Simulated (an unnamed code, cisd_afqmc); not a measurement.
System: As, charge 0, quartet.

Property: first ionisation energy (As+ (triplet) against As (quartet)), in eV. Open shells are spin-unrestricted; no spin-orbit coupling. Correlated methods leave the cores frozen (noble-gas shells, and filled d and f shells in the p block). No relativity. The Monte Carlo rows (phaseless AFQMC, CISD trial, step 0.005/hartree) carry one-sigma bars that omit the constraint's bias. Outlying blocks are dropped, and bars are widened where a walk drifts. Over all cases where full CI ran beside it in this data, AFQMC minus full CI had a median of +0.1 mEh and passed +0.4 mEh in a tenth of the cases. CBS(X,Y): correlation extrapolated as X^-3, Hartree-Fock from the larger set. A bracket is a step between two methods taken in the basis named.

Measured: 9.79 eV (NIST values in pymatgen's periodic table), between the lowest fine-structure levels.

```tsv
level	program	first ionisation energy (eV)	error against that value
HF/aug-cc-pVQZ	unnamed code	9.44	-0.35
r2SCANh/def2-TZVPD	unnamed code	10.12	0.33
MP2/CBS(aug-cc-pVTZ,aug-cc-pVQZ)	unnamed code	9.98	0.19
CCSD/aug-cc-pVDZ	unnamed code	9.80	0.01
CCSDT(Q)/aug-cc-pVTZ	unnamed code	9.93	0.14
AFQMC/CISD/aug-cc-pVQZ	cisd_afqmc	9.96 ± 0.01	0.17
CCSD(T)/CBS(aug-cc-pVTZ,aug-cc-pVQZ) + [CCSDT(Q) - CCSD(T)]/aug-cc-pVQZ + [CCSDTQ - CCSDT(Q)]/aug-cc-pVDZ	unnamed code	9.98	0.19
CCSD(T)/CBS(aug-cc-pVTZ,aug-cc-pVQZ) + [CCSDT(Q) - CCSD(T)]/aug-cc-pVQZ + [CCSDTQ - CCSDT(Q)]/aug-cc-pVTZ	unnamed code	9.98	0.19
```

The highest level lies above the measured value mainly because spin–orbit coupling is left out. It lowers the ion's ground level (3P0) below the average of its triplet, while the neutral atom (4S) has no first-order splitting. The small error of CCSD/aug-cc-pVDZ is therefore a cancellation between the missing coupling and the small basis, not a sign of a better level.

The unnamed code is a quantum-chemistry and plane-wave program.
